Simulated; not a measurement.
A set of cells, compared by their lattice constants after relaxation. The cells are printed as they stood before it.

Cell A: Ga2Pt (Fm-3m), 3 atoms in the cell; this is a cell from a database of computed structures that this text hasn't matched to a measured one, k-point mesh 14×14×14 on the run's own vectors.
```yaml
crystal:
  lattice:
    - [0.00000, 2.96792, 2.96792]
    - [2.96792, 0.00000, 2.96792]
    - [2.96792, 2.96792, 0.00000]
  atoms:
    - { symbol: Ga, position: [0.75000, 0.75000, 0.75000] }
    - { symbol: Ga, position: [0.25000, 0.25000, 0.25000] }
    - { symbol: Pt, position: [0.00000, 0.00000, 0.00000] }
```

Cell B: In2Pt (Fm-3m), 3 atoms in the cell; this is a cell from a database of computed structures that this text hasn't matched to a measured one, k-point mesh 14×14×14 on the run's own vectors.
```
CELL_PARAMETERS angstrom
      0.00000     3.20565     3.20565
      3.20565     0.00000     3.20565
      3.20565     3.20565     0.00000
ATOMIC_POSITIONS crystal
  In 0.75000 0.75000 0.75000
  In 0.25000 0.25000 0.25000
  Pt 0.00000 0.00000 0.00000
```

Cell C: Sn2Pt (Fm-3m), 3 atoms in the cell; this is a cell from a database of computed structures that this text hasn't matched to a measured one, k-point mesh 12×12×12 on the run's own vectors.
```
CELL_PARAMETERS angstrom
      0.000000    3.243095    3.243095
      3.243095    0.000000    3.243095
      3.243095    3.243095    0.000000
ATOMIC_POSITIONS crystal
  Sn 0.75000 0.75000 0.75000
  Sn 0.25000 0.25000 0.25000
  Pt 0.00000 0.00000 0.00000
```

Computed with an electronic-structure code (plane waves, PAW), its PAW set soft_1. Each column's cells are at rest at that level. The structures are the rest points that the relaxations reached, not proven lowest. The meshes named are those of the closing points. Distinct lengths of the conventional cell; for sheets those of the run's cell.

Values (Å):

```tsv
system	PBE
A	6.012
B	6.477
C	6.554
```

With PBE the first length is lowest for A and highest for C.

The program is a code for electronic structure.
